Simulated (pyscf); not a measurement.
Elimination: F–C•(F)–O–SiH₃ → O=C•–F + F–SiH₃

Gas phase, doublet surface, charge 0. Bonds broken: C2–F3, O4–Si5. Bonds formed: F3–Si5. Optimised with ωB97X-D3(BJ)/def2-SVP in PySCF.

Transition state (Å):

```xyz
8

F     -2.0603    -1.4245     1.6360
C     -2.0253    -0.3422     0.8979
F     -1.8367    -0.8668    -0.6301
O     -1.0655     0.4524     0.9461
Si    -0.5502     0.5012    -0.9833
H     -1.3211     1.7334    -1.2582
H      0.8361     0.7028    -0.4907
H     -0.3577    -0.2201    -2.2770
```

One imaginary mode, 430i cm⁻¹; descent along it reached the two sides named.

```csv
bond,change,reactant side (Å),saddle,product side
C2–F3,breaks,1.345,1.626,2.8
O4–Si5,breaks,1.704,1.998,3.2
F3–Si5,forms,3.0,1.911,1.637
```

Electronic energies relative to the reactant's lowest minimum found (kJ/mol):

```tsv
level	barrier	reaction energy
ωB97X-D3(BJ)/def2-TZVP	133.5	-9.9
PBE/def2-TZVP	109.7	-24.0
r²SCAN/def2-TZVP	123.0	-9.3
B3LYP-D3(BJ)/def2-TZVP	129.9	-22.7
PBE0-D3(BJ)/def2-TZVP	133.0	-1.7
M06-2X/def2-TZVP	146.1	-1.0
ωB97M-D3(BJ)/def2-TZVP	127.4	-21.4
HF/def2-TZVP	189.5	-15.2
```

With ωB97M-D3(BJ)/def2-TZVP energies and thermal terms (ideal gas, 1 atm, RRHO with modes under 100 cm⁻¹ raised to 100, one conformer, R ln 2 for rigid chiral ones), in kJ/mol:

| T (K) | ΔH‡ | ΔG‡ | ΔH | ΔG |
|---|---|---|---|---|
| 298 | 122.5 | 125.7 | -29.9 | -75.9 |
| 600 | 121.1 | 129.4 | -32.6 | -121.6 |
| 900 | 119.0 | 134.0 | -36.9 | -165.3 |
| 1200 | 116.7 | 139.4 | -41.6 | -207.4 |

The same reactant may have a lower exit, to O=C(F)–F + SiH₃•: its reaction energy is +93.9 kJ/mol at ωB97M-D3(BJ), against a barrier of 127.4 kJ/mol here, but no saddle was found for it, so its own barrier is unknown. One saddle was located; it need not be the lowest between these sides.
